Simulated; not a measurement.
Candidates: Cs2O (R-3m, No. 166), SiO2 (P4₁2₁2, No. 92), rutile TiO2, rutile PbO2, MgCO3 (R-3c, No. 167), corundum Ga2O3 (metastable phase). Level: HSE06 (PAW).

The program's runs of these crystals have no spin polarisation.

Spin–orbit coupling is left out, also for the solids with elements from indium on (Cs2O, rutile PbO2); its size isn't shown.

The program's density-functional and Hartree–Fock values are scalar-relativistic unless marked +SOC, with PAW data made under PBE.

Problem. Order them by their c axis length at this level, smallest first.

Solution. rutile TiO2 (2.944 Å), rutile PbO2 (3.361 Å), SiO2 (P4₁2₁2, No. 92) (7.079 Å), corundum Ga2O3 (metastable phase) (13.443 Å), MgCO3 (R-3c, No. 167) (15.066 Å), Cs2O (R-3m, No. 166) (21.882 Å)
